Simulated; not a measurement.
The input, for the program:

```yaml
crystal:
  periodic: [false, false, false]
  atoms:
    - {symbol: O, position_ang: [-1.211344, -0.030281, 0.000000]}
    - {symbol: H, position_ang: [-1.460654, 0.896295, 0.000000]}
    - {symbol: H, position_ang: [0.102656, -0.030281, 0.000000]}
    - {symbol: B, position_ang: [1.537656, -0.030281, 0.000000]}
    - {symbol: H, position_ang: [2.046729, -0.030281, 1.077008]}
    - {symbol: H, position_ang: [2.046729, -0.030281, -1.077009]}
basis:
  gaussian: {orbitals: cc-pVDZ}
magnetization: {spin_polarized: false, initial_magnetization: 1}
correlation: {method: bccd, electrons: outside_noble_gas}
```

```sh
$ dft run in.yaml --threads 1 --pin off --events-out ev --progress --plain --max-ram 2393MiB
```

Output:

```
432 factors; integrals over basis functions are off by at most 1.5e-3 eV
mean field evaluation 1: about -2764.6427 eV, gradient 3.4e1 eV
mean field evaluation 2: about -2764.6666 eV, gradient 3.4e1 eV
mean field evaluation 4: about -2767.9859 eV, gradient 2.5e0 eV
mean field evaluation 8: about -2768.1000 eV, gradient 1.1e0 eV
mean field evaluation 16: about -2768.1695 eV, gradient 3.0e-6 eV
mean field evaluation 32: about -2765.8891 eV, gradient 1.1e1 eV
mean field evaluation 64: about -2765.6395 eV, gradient 1.6e1 eV
mean field evaluation 96: about -2767.1200 eV, gradient 1.8e-2 eV
mean field evaluation 128: about -2767.1200 eV, gradient 2.6e-6 eV
mean field evaluation 160: about -2758.5823 eV, gradient 1.6e0 eV
mean field evaluation 192: about -2757.9931 eV, gradient 6.7e-1 eV
mean field -2768.16953923 eV, -101.7283542339 hartree, gradient 2.5e-6 eV, S^2 0.750000; 7 other end points of the search recorded, 0 dependent functions left out
mean field evaluation 224: about -2767.2276 eV, gradient 1.1e-1 eV
determinant -2768.16953923 eV, -101.7283542339 hartree, with singles and doubles -2776.84189949 eV, -102.0470575954 hartree
determinant -2767.11997247 eV, -101.6897833672 hartree, with singles and doubles -2775.16179292 eV, -101.9853148176 hartree
determinant -2765.41681417 eV, -101.6271934539 hartree, with singles and doubles -2774.60096042 eV, -101.9647046035 hartree
2 core orbitals not correlated: weight in the atoms' cores, before any rotation towards them, 1.000 or more for the frozen orbitals, at most 0.000 for the correlated occupied ones
reference -2768.16953923 eV, -101.7283542339 hartree; 7, 6 occupied and 39, 40 virtual orbitals, 432 factors
second order -7.54282726 eV of doubles, -0.17412120 eV of singles
cycle   1  -8.66824370 eV  change    4.1e-3 eV  update   1.3e-2
cycle   2  -8.67231664 eV  change   -4.1e-3 eV  update   5.9e-3
cycle   3  -8.66780366 eV  change    4.5e-3 eV  update   3.6e-3
cycle   4  -8.66515874 eV  change    2.6e-3 eV  update   2.0e-3
cycle   5  -8.66632351 eV  change   -1.2e-3 eV  update   8.7e-4
cycle   6  -8.66645842 eV  change   -1.3e-4 eV  update   3.7e-4
cycle   7  -8.66646838 eV  change   -1.0e-5 eV  update   1.7e-4
cycle   8  -8.66649274 eV  change   -2.4e-5 eV  update   9.1e-5
cycle   9  -8.66648201 eV  change    1.1e-5 eV  update   6.1e-5
cycle  10  -8.66647130 eV  change    1.1e-5 eV  update   3.5e-5
cycle  11  -8.66647617 eV  change   -4.9e-6 eV  update   1.9e-5
cycle  12  -8.66647389 eV  change    2.3e-6 eV  update   8.6e-6
Total energy: -2776.83601312 eV, -102.0468412751 hartree
```

Ran on 1 thread of Arm Neoverse V2, shared host: 3 s wall, 0.15 GiB peak host memory.
